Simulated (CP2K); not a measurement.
# One shape, several levels: CH3NO (formaldoxime)

Aim: a comparison of 3 runs (HF/3-21G, PM6, GFN1-xTB) of CH3NO (formaldoxime). 

Program for the calculation: CP2K 2026.2.

5 further runs of the same task are left out: 3 that didn't finish, 2 set aside as unsound or not needed.

## 1. The molecule

The species is CH3NO (6 atoms), meant as a singlet with charge 0. SMILES: `C=NO`. The C1–H4 distance was set to 1.625 Å, away from the relaxed value. At this shape a bond of the SMILES string is far longer than usual.

Bond lengths: C1–N2 1.263 Å, N2–O3 1.378 Å, C1–H5 1.089 Å, O3–H6 0.961 Å. Angles: C1–N2–O3 112.0°, N2–C1–H5 122.7°, N2–O3–H6 103.2°. A long bond or contact: C1–H4 1.625 Å.

## 2. A single-point energy at HF/3-21G (run 1)

job.inp

```
&GLOBAL
  PROJECT_NAME job
  RUN_TYPE ENERGY
  PRINT_LEVEL MEDIUM
&END GLOBAL
&FORCE_EVAL
  METHOD QS
  &DFT
    BASIS_SET_FILE_NAME ./3_21g.basis
    POTENTIAL_FILE_NAME POTENTIAL
    &QS
      METHOD GAPW
      EPS_DEFAULT 1.0E-10
    &END QS
    &MGRID
      CUTOFF 280
      REL_CUTOFF 50
      NGRIDS 4
    &END MGRID
    &POISSON
      PERIODIC NONE
      POISSON_SOLVER MULTIPOLE
    &END POISSON
    # SCF settings
    &SCF
      SCF_GUESS ATOMIC
      EPS_SCF 1.0E-07
      MAX_SCF 100
      ADDED_MOS 3
      &DIAGONALIZATION
        ALGORITHM STANDARD
      &END DIAGONALIZATION
      &MIXING
        METHOD DIRECT_P_MIXING
        ALPHA 0.4
      &END MIXING
    &END SCF
    # functional
    &XC
      &XC_FUNCTIONAL NONE
      &END XC_FUNCTIONAL
      &HF
        FRACTION 1
        &SCREENING
          EPS_SCHWARZ 1.0E-10
        &END SCREENING
        &MEMORY
          MAX_MEMORY 1050
        &END MEMORY
      &END HF
    &END XC
    &PRINT
      &MOMENTS
        PERIODIC F
        REFERENCE COM
        MAX_MOMENT 1
      &END MOMENTS
      &MO ON
        ENERGIES T
        OCCUPATION_NUMBERS T
        NDIGITS 6
        &EACH
          QS_SCF 0
        &END EACH
        ADD_LAST NUMERIC
      &END MO
      &LOWDIN ON
      &END LOWDIN
      &HIRSHFELD OFF
      &END HIRSHFELD
      &MO_MOLDEN ON
        NDIGITS 8
      &END MO_MOLDEN
    &END PRINT
  &END DFT
  &SUBSYS
    &CELL
      ABC 10.4 9.1 9.5
      PERIODIC NONE
    &END CELL
    &COORD
      C      4.854450     4.602970     4.217658
      N      5.435540     3.739510     4.933118
      O      6.588000     4.233780     5.505008
      H      3.479901     4.135292     3.488811
      H      5.239260     5.613120     4.084199
      H      6.920100     3.486880     6.011188
    &END COORD
    &KIND C
      BASIS_SET 3-21G
      POTENTIAL ALL
      LEBEDEV_GRID 194
      RADIAL_GRID 100
    &END KIND
    &KIND N
      BASIS_SET 3-21G
      POTENTIAL ALL
      LEBEDEV_GRID 194
      RADIAL_GRID 100
    &END KIND
    &KIND O
      BASIS_SET 3-21G
      POTENTIAL ALL
      LEBEDEV_GRID 194
      RADIAL_GRID 100
    &END KIND
    &KIND H
      BASIS_SET 3-21G
      POTENTIAL ALL
      LEBEDEV_GRID 194
      RADIAL_GRID 100
    &END KIND
  &END SUBSYS
&END FORCE_EVAL
```

The run is started by

```console
$ OMP_NUM_THREADS=1 cp2k.psmp -i job.inp > job.out 2>&1
```

The program printed:

```text
CP2K| version string:                                       CP2K version 2026.2
[...]
 GLOBAL| Method name                                                        CP2K
[...]
 GLOBAL| Run type                                                         ENERGY
[...]
 DFT| Spin restricted Kohn-Sham (RKS) calculation                            RKS
 DFT| Multiplicity                                                             1
[...]
 DFT| Charge                                                                   0
[...]
 QS| Method:                                                                GAPW
[...]
 QS| Density cutoff [a.u.]:                                                140.0
[...]
 QS| Relative density cutoff [a.u.]:                                        25.0
[...]
                             - Atoms:                                          6
[...]
                             - Spherical basis functions:                     33
[...]
 Number of electrons:                                                         24
[...]
     1 P_Mix/Diag. 0.40E+00    0.7     0.58528486      -168.3150447878 -1.68E+02
[...]
    18 DIIS/Diag.  0.16E-06    0.2     0.00000009      -167.8037592506 -3.98E-13
  *** SCF run converged in    18 steps ***
[...]
  Overlap energy of the core charge distribution:               0.00000338278517
  Self energy of the core charge distribution:               -154.05386546671252
  Core Hamiltonian energy:                                    -19.43777586759786
  Hartree energy:                                              50.16942312535132
  Exchange-correlation energy:                                  0.00000000000000
  Hartree-Fock Exchange energy:                               -20.81061638447421
[...]
 ENERGY| Total FORCE_EVAL ( QS ) energy [hartree]           -167.803759250602440
[...]
```

It took 5.7 s on 1 thread of Arm Neoverse V1, shared host; peak memory 0.47 GiB.

## 3. A single-point energy at PM6 (run 2)

mol.inp

```
&GLOBAL
 PROJECT mol
 RUN_TYPE ENERGY
 PRINT_LEVEL MEDIUM
&END

&FORCE_EVAL
 METHOD Quickstep
 &DFT
  # Quickstep
  &QS
   METHOD PM6
   EPS_DEFAULT 1.0E-10
   &SE
    &COULOMB
     CUTOFF [angstrom] 50
     RC_RANGE [angstrom] 0
    &END
    &EXCHANGE
     CUTOFF [angstrom] 50
     RC_RANGE [angstrom] 0
    &END
   &END
  &END
  &POISSON
   PERIODIC NONE
   POISSON_SOLVER ANALYTIC
  &END
  # self-consistent field
  &SCF
   SCF_GUESS ATOMIC
   EPS_SCF 1.0E-07
   MAX_SCF 100
   ADDED_MOS 4
   &DIAGONALIZATION
    ALGORITHM STANDARD
   &END
   &MIXING
    METHOD DIRECT_P_MIXING
    ALPHA 0.4
   &END
  &END
  &PRINT
   &MOMENTS
    PERIODIC F
    REFERENCE COM
    MAX_MOMENT 1
   &END
   &MO ON
    ENERGIES T
    OCCUPATION_NUMBERS T
    NDIGITS 6
    &EACH
     QS_SCF 0
    &END
    ADD_LAST NUMERIC
   &END
   &HIRSHFELD OFF
   &END
  &END
 &END
 &SUBSYS
  &CELL
   ABC 13.4 12.1 12.5
   PERIODIC NONE
  &END
  &COORD
   C      6.354450     6.102970     5.717658
   N      6.935540     5.239510     6.433118
   O      8.088000     5.733780     7.005008
   H      4.979900     5.635292     4.988812
   H      6.739260     7.113120     5.584198
   H      8.420100     4.986880     7.511188
  &END
 &END
&END
```

The run is started by

```console
$ OMP_NUM_THREADS=1 cp2k.psmp mol.inp > mol.out
```

The program printed:

```text
CP2K| version string:                                       CP2K version 2026.2
[...]
 GLOBAL| Method name                                                        CP2K
[...]
 GLOBAL| Run type                                                         ENERGY
[...]
                             - Atoms:                                          6
[...]
                             - Spherical basis functions:                     15
[...]
 Number of electrons:                                                         18
[...]
     1 P_Mix/Diag. 0.40E+00    0.0     0.70384085       -18.9733255454 -1.90E+01
[...]
    18 DIIS/Diag.  0.12E-06    0.0     0.00000006       -23.1615826188 -1.07E-13
  *** SCF run converged in    18 steps ***
  Core-core repulsion energy [eV]:                            880.10419412297392
  Core Hamiltonian energy [eV]:                             -1036.07754711393204
  Two-electron integral energy [eV]:                         -948.57072474645111
  Electronic energy [eV]:                                   -1510.36290948715759
  Total energy [eV]:                                         -630.25871536418379
  Atomic reference energy [eV]:                               632.69254269713520
  Heat of formation [kcal/mol]:                                56.12539607291578
[...]
 SE_DIPOLE| Moment [Debye]          1.26902357      -0.21569183       0.92142407
 SE_DIPOLE| Derivative [a.u.]       0.00000000       0.00000000       0.00000000
 ENERGY| Total FORCE_EVAL ( QS ) energy [hartree]            -23.161582618751289
[...]
```

Run time: 0.31 s. Hardware: 1 thread of Arm Neoverse V1, shared host; peak memory 0.19 GiB.

## 4. A single-point energy at GFN1-xTB (run 3)

job.inp

```
&GLOBAL
 PROJECT_NAME job
 RUN_TYPE ENERGY
 PRINT_LEVEL MEDIUM
&END

&FORCE_EVAL
 METHOD QS
 &DFT
  CHARGE 0
  MULTIPLICITY 1
  &QS
   METHOD XTB
   EPS_DEFAULT 1.0E-10
   &XTB
    GFN_TYPE 1
    CHECK_ATOMIC_CHARGES F
   &END
  &END
  &POISSON
   PERIODIC NONE
   POISSON_SOLVER ANALYTIC
  &END
  &SCF
   SCF_GUESS ATOMIC
   EPS_SCF 1.0E-07
   MAX_SCF 50
   &OT ON
    MINIMIZER DIIS
    PRECONDITIONER FULL_ALL
   &END
   &OUTER_SCF
    EPS_SCF 1.0E-07
    MAX_SCF 5
   &END
  &END
  &PRINT
   &MOMENTS
    PERIODIC F
    REFERENCE COM
    MAX_MOMENT 1
   &END
   &MO_CUBES
    NLUMO 3
    NHOMO -1
    WRITE_CUBE F
   &END
   &HIRSHFELD OFF
   &END
  &END
 &END
 &SUBSYS
  &CELL
   ABC [angstrom] 19.4 18.1 18.5
   PERIODIC NONE
  &END
  &COORD
   C      9.354450     9.102970     8.717658
   N      9.935540     8.239510     9.433118
   O     11.087999     8.733780    10.005008
   H      7.979900     8.635292     7.988812
   H      9.739260    10.113120     8.584198
   H     11.420100     7.986880    10.511188
  &END
 &END
&END
```

The run is started by

```console
$ OMP_NUM_THREADS=1 cp2k.psmp -i job.inp -o job.out
```

The program printed:

```text
CP2K| version string:                                       CP2K version 2026.2
[...]
 GLOBAL| Method name                                                        CP2K
[...]
 GLOBAL| Run type                                                         ENERGY
[...]
                             - Atoms:                                          6
[...]
                             - Spherical basis functions:                     18
[...]
 Number of electrons:                                                         18
[...]
     1 OT DIIS     0.15E+00    0.0     0.13066938       -11.3697913025 -1.14E+01
[...]
    14 OT DIIS     0.15E+00    0.0     0.00000010       -11.4554971485 -7.98E-13
  *** SCF run converged in    14 steps ***
[...]
 TB_DIPOLE| Moment [Debye]         -0.34930119      -0.58091801      -0.00784307
 TB_DIPOLE| Derivative [a.u.]       0.00000000       0.00000000       0.00000000
[...]
 ENERGY| Total FORCE_EVAL ( QS ) energy [hartree]            -11.455497148542390
[...]
```

Wall time 0.47 s (1 thread of Arm Neoverse V1, shared host); peak memory 0.19 GiB.

## 5. All runs side by side

| run | level | scheme | cell | energy (Eh) | dipole moment (D) | HOMO energy (eV) | LUMO energy (eV) | wall time |
| --- | --- | --- | --- | --- | --- | --- | --- | --- |
| 1 | HF/3-21G | GAPW | (10.4, 9.1, 9.5) | -167.803759 | 0.15 | -10.97 | 3.82 | 5.7 s |
| 2 | PM6 | – | (13.4, 12.1, 12.5) | -23.161583 | 1.58 | -10.25 | 0.86 | 0.31 s |
| 3 | GFN1-xTB | – | (19.4, 18.1, 18.5) | -11.455497 | 0.68 | -12.10 | – | 0.47 s |

## 6. Results

```
                                        quantity         value
                             run 3: total energy  -11.45550 Eh
run 3: dipole moment (from atomic charges alone)        0.68 D
                              run 3: HOMO energy     -12.10 eV
                        run 3: dispersion energy  -2.92 kJ/mol
```

The dipole moment (its size) runs from 0.15 D (HF/3-21G) to 1.58 D (PM6). The two ends differ in method and basis and Hamiltonian. Some of these are taken from atomic charges alone. Force-field and semi-empirical energies have zeros of their own, so their totals don't compare. All runs together took 6.5 s, the longest 5.7 s.
